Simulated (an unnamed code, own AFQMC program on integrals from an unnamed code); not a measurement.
Two steps: the unnamed code writes the Fock matrix and Cholesky factors of the valence space, and afqmc projects on them the lowest state that overlaps trial and start.

```yaml
crystal:
  periodic: [false, false, false]
  atoms:
    - {symbol: C, position_ang: [-1.414359, 0.660903, 1.134316]}
    - {symbol: Y, position_ang: [0.258385, -0.457637, -0.142087]}
    - {symbol: N, position_ang: [1.482454, 0.757154, -1.413141]}
    - {symbol: O, position_ang: [0.521740, -2.460155, -0.068902]}
    - {symbol: H, position_ang: [-2.026800, 0.021972, 1.797961]}
    - {symbol: H, position_ang: [-0.979315, 1.445373, 1.787368]}
    - {symbol: H, position_ang: [-2.135373, 1.200018, 0.485695]}
    - {symbol: H, position_ang: [2.238100, 0.469190, -2.034563]}
    - {symbol: H, position_ang: [1.415468, 1.770970, -1.517021]}
    - {symbol: H, position_ang: [0.639710, -3.407798, -0.029606]}
basis:
  gaussian: {orbitals: def2-TZVP}
total_charge: 1
magnetization: {spin_polarized: true, initial_magnetization: 1}
correlation: {method: ccsd_t, electrons: outside_noble_gas, hamiltonian_folder: ham}
```

```sh
$ dft run in.yaml --threads 1 --pin off --events-out ev --progress --plain --max-ram 24576MiB --backend cuda --devices 0, --max-vram 18GiB
```

Options of the walk:

```
--method phaseless --trial cisd --walkers 300 --populations 10 --least-time 60 --time-step 0.005 --steps-per-block 50 --equilibration-blocks 40 --max-blocks 4000 --target-error 0.00029 --factor-cut 1e-05 --start spin_pure --seed 16 --release-times 0.24,0.48,0.8,1.2 --release-step 0.04 --release-every 5 --taylor-order 6
```

Times are imaginary, in 1/Eh. The walk had a cap of 374 s. With eight or more populations the least sampling time is a fifth of least-time, and the error comes from their spread. Core potentials past Kr, no spin–orbit coupling.

Log:

```
orbitals 162  electrons 12 11  factors 1241 of 1252
reference energy -208.45487764 Eh
CCSD correlation -0.69217205 Eh in 17 cycles, weight of the determinant in the CISD state 0.8083
energy of the start -209.146454 Eh
 block  time / (1/Eh)  mean weight  energy / Eh
     1     0.250  0.9975  -209.129177
     2     0.500  0.9998  -209.144986
     3     0.750  0.9997  -209.157367
     4     1.000  0.9984  -209.159623
     5     1.250  1.0006  -209.168593
    10     2.500  0.9997  -209.170517
    55    13.750  0.9987  -209.166237
   100    25.000  1.0002  -209.169151
   145    36.250  0.9993  -209.183804
   190    47.500  0.9970  -209.167136
   235    58.750  1.0007  -209.172788
   280    70.000  1.0001  -209.166096
   325    81.250  1.0005  -209.170607
   343    85.750  0.9989  -209.160666
   370    92.500  0.9996  -209.172090
error from the spread of 10 populations
released: time / (1/Eh)  energy / Eh  error  mean overlap
  0.24  -209.172927  0.000934  0.9908
  0.48  -209.174416  0.000884  0.9783
  0.80  -209.174885  0.001300  0.9689
  1.20  -209.175217  0.002103  0.9721
energy -209.172287 +/- 0.000517 Eh
(rows thinned)
```

The run passed its tests (sampling time, drift between the halves within three errors, error under three times the target), which doesn't prove that it has relaxed, ending at its cap on processor time.

Against this walk (error 14.1 meV) on the same determinant: CCSD(T) 17.5 meV higher (within the noise). The error is statistical and leaves out the bias of the constraint. None of these is a sure reference here. The released energies get too noisy after the second time (errors over twice the walk's own, or jumping) (meV from the phaseless value at times in 1/Eh: -17 ± 25 at 0.24, -58 ± 24 at 0.48, -71 ± 35 at 0.80, -80 ± 57 at 1.20), so they give no level.

Cautions: constraint bias not in the error; error above the target (14.1 against 7.9 meV); no spin-orbit coupling; outer-core shells of the metal frozen; higher spins were not checked.

The walk took 6.2 min on 1 × NVIDIA H100 80GB HBM3 with 2 threads of AMD EPYC 7R13 Processor (Zen 3), on a shared host (the card was shared). The log's last line is the phaseless energy.
